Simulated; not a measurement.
`C=CC1CC1` + H–F → `FC1CC1` + `C=C`  (substitution at a C–C bond)

Computed with an electronic-structure code on PBE0-D4/def2-TZVP structures; ΔE is electronic, products minus reactants. CCSD(T)/CBS adds triple-zeta CCSD(T) − MP2 to the extrapolated MP2 energy (def2 sets, frozen cores). This one scheme is used for every species. DFT in def2-TZVPP. B3LYP here is the variant with VWN-RPA as its local correlation; programs differ in this. Each species was taken in one conformer, which may not be the lowest.

`C=CC1CC1`:

Z-matrix (Å, degrees):
```
C
C 1 1.467
C 1 1.507 2 119.4
C 1 1.507 2 119.4 3 -69.2
H 1 1.085 2 115.1 3 145.4
C 2 1.327 1 125.2 3 -145.5
H 2 1.090 1 115.6 3 34.5
H 3 1.083 1 117.6 2 142.4
H 3 1.083 1 117.2 2 -0.2
H 4 1.083 1 117.2 2 0.2
H 4 1.083 1 117.6 2 -142.4
H 6 1.083 2 121.5 1 -180.0
H 6 1.085 2 121.4 1 0.0
```

H–F:

Cartesian coordinates in Å:
```
F -0.262 0.377 -0.033
H 0.262 -0.377 0.033
```

`FC1CC1`:

Cartesian coordinates in Å:
```
F -1.809 -0.556 0.285
C -0.510 -0.632 -0.130
C 0.518 0.022 0.713
C 0.127 0.613 -0.622
H -0.304 -1.581 -0.610
H 0.161 0.537 1.596
H 1.484 -0.457 0.819
H -0.483 1.507 -0.598
H 0.816 0.548 -1.454
```

`C=C`:

```xyz
6

C     0.309   -0.569    0.137
C    -0.309    0.569   -0.137
H     0.255   -1.422   -0.530
H     0.894   -0.695    1.042
H    -0.255    1.422    0.530
H    -0.894    0.695   -1.042
```

```csv
level,ΔE (kJ/mol),difference from CCSD(T)/CBS
B97M-V,56.3,-15.1
B3LYP-D4,57.2,-14.2
PBE-QIDH,70.6,-0.8
B3LYP,47.9,-23.5
r2SCAN0,61.2,-10.2
BHLYP,49.6,-21.8
CCSD(T)/def2-SVP,55.0,-16.4
MP2/def2-TZVPP,82.8,11.4
CCSD/def2-TZVPP,64.2,-7.2
SCS-MP2/def2-QZVPP,73.6,2.2
CCSD(T)/CBS,71.4,0
```

Largest T1 diagnostic among the species: 0.011.

From r2SCAN to r2SCAN0 (25 % exact exchange), in def2-TZVPP and without D4, ΔE moves by +3.5 kJ/mol. At CCSD(T), def2-SVP lies −16.4 kJ/mol from the extrapolated value and def2-TZVPP −3.9 kJ/mol. In def2-TZVPP, CCSD(T) changes the Hartree–Fock value by +25.6 kJ/mol (the triples alone add +3.3 kJ/mol) and MP2 changes it by +40.9 kJ/mol.

CCSD(T)/CBS has its own doubt, a few kJ/mol and more with outer-core shells, so smaller differences from it don't rank the levels.

Wall times of runs on species here (2 to 13 atoms): CCSD(T)/def2-SVP single point (4 runs), 0.15 to 4.6 s each on 2 to 4 threads; CCSD(T)/def2-QZVPP single point (2 runs), 0.75 to 7 s each on 2 threads, plus one NVIDIA H100 GPU for one of the runs; PBE0-D4/def2-TZVP relaxation (4 runs), 0.76 to 24 s each on 2 to 4 threads; PBE0-D4/def2-TZVP vibrational analysis (4 runs), 1.2 s to 3 min each on 2 to 4 threads. They ran on AMD EPYC 7R13 or Intel Xeon Platinum 8259CL (where recorded). Some hosts and some GPUs were shared with other jobs. The program was a development build.
